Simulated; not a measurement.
Reaction: CH5ClOSi (SMILES OC[SiH2]Cl) → CH3O (SMILES O[CH2], doublet) + SiH2Cl (SMILES [SiH2]Cl, doublet) (the C-Si bond breaks)
Each species at its own B3LYP-D3(BJ)/def2-TZVP minimum, one conformer.

Total energies in hartree. UHF or UKS for unpaired electrons; spin-orbit terms are left out. Cores are frozen in correlated methods. No relativity.

| species | HF/cc-pV(T+d)Z | CCSD(T)/cc-pV(T+d)Z | HF/cc-pV(Q+d)Z | CCSD(T)/cc-pV(Q+d)Z | CCSD(T)/cc-pV(D+d)Z | CCSDT(Q)/cc-pV(D+d)Z |
|---|---|---|---|---|---|---|
| 1: CH5ClOSi (SMILES OC[SiH2]Cl) | -864.19432 | -864.99724 | -864.21057 | -865.07078 | -864.75577 | -864.75814 |
| 2: CH3O (SMILES O[CH2], doublet) | -114.46247 | -114.88799 | -114.47189 | -114.92463 | -114.76395 | -114.76519 |
| 3: SiH2Cl (SMILES Cl[SiH2], doublet) | -749.64021 | -749.98071 | -749.64739 | -750.01545 | -749.86970 | -749.87098 |

Problem. Work out the bond dissociation energy (enthalpy at 298 K, B3LYP-D3(BJ) rigid-rotor harmonic-oscillator terms) in kcal/mol: take Hartree-Fock from cc-pV(Q+d)Z, extrapolate the CCSD(T) correlation energy as X^-3 (X = 3, 4), and add CCSDT(Q) - CCSD(T) in cc-pV(D+d)Z. The further terms named in the bracket sum to -0.00520 hartree. 1 hartree = 627.51 kcal/mol.

Solution. 
Species 1: correlation (64·(-0.86021) - 27·(-0.80292))/37 = -0.90202; step -0.00237; E1 = -864.21057 + (-0.90202) + (-0.00237) = -865.11496
Species 2: correlation (64·(-0.45274) - 27·(-0.42552))/37 = -0.47260; step -0.00124; E2 = -114.47189 + (-0.47260) + (-0.00124) = -114.94573
Species 3: correlation (64·(-0.36806) - 27·(-0.34050))/37 = -0.38817; step -0.00128; E3 = -749.64739 + (-0.38817) + (-0.00128) = -750.03684
-1·E1 +1·E2 +1·E3 -0.00520 = 0.12719 hartree = 79.8 kcal/mol.
